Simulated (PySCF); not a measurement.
Isomers of C4H7F and their computed core-level spectra.

Computed, not measured: delta-SCF UKS SCAN, pcX-2 on the ionised atom, pcseg-1 elsewhere, spin-free X2C in PySCF. Geometries: PBE0-D3(BJ)/def2-SVP; isolated species, one conformer each.

Line lists (1s up to Mg, 2p3/2 beyond; areas count atoms within a level, one atom standing for each set equivalent by bonding):
1. C 1s: 290.93 (area 1), 290.94 (area 2), 293.06 (area 1) eV; F 1s: 692.18 eV
2. C 1s: 290.36 (area 1), 290.37 (area 1), 290.86 (area 1), 293.18 (area 1) eV; F 1s: 692.49 eV
3. C 1s: 290.55 (area 1), 290.74 (area 1), 291.09 (area 1), 292.59 (area 1) eV; F 1s: 692.92 eV
4. C 1s: 290.63 (area 1), 290.85 (area 1), 291.02 (area 1), 292.18 (area 1) eV; F 1s: 692.73 eV

Structures:
A. `FC=C(C)C`
B. `C/C=C/CF`
C. `C(=C\CC)/F`
D. `FCC1CC1`

Question: Which list belongs to which compound?

Answer: 
- 1 = D: no other candidate has these counts of sites. C 1s: 290.93 three-membered-ring carbon, 290.94 three-membered-ring carbon (×2), 293.06 sp3 C–F carbon; F 1s: 692.18 alkyl fluorine.
- 2 = B: another candidate has the same counts of sites, so positions decide. C 1s: 290.36 alkene CH carbon, 290.37 alkene CH carbon, 290.86 allylic carbon, 293.18 sp3 C–F carbon; F 1s: 692.49 alkyl fluorine.
- 3 = C: another candidate has the same counts of sites, so positions decide. C 1s: 290.55 alkene CH carbon, 290.74 methyl carbon, 291.09 allylic carbon, 292.59 vinylic C–F carbon; F 1s: 692.92 vinyl fluorine.
- 4 = A: another candidate has the same counts of sites, so positions decide. C 1s: 290.63 fully substituted alkene carbon, 290.85 allylic carbon, 291.02 allylic carbon, 292.18 vinylic C–F carbon; F 1s: 692.73 vinyl fluorine.

Run times: 4 timed runs behind this (inputs of 12 atoms) needed 32 to 36 s of wall time each, on one thread of Arm Neoverse V1 or Intel Xeon Platinum 8375C (where recorded). Some hosts were shared with other jobs, which can slow a run.
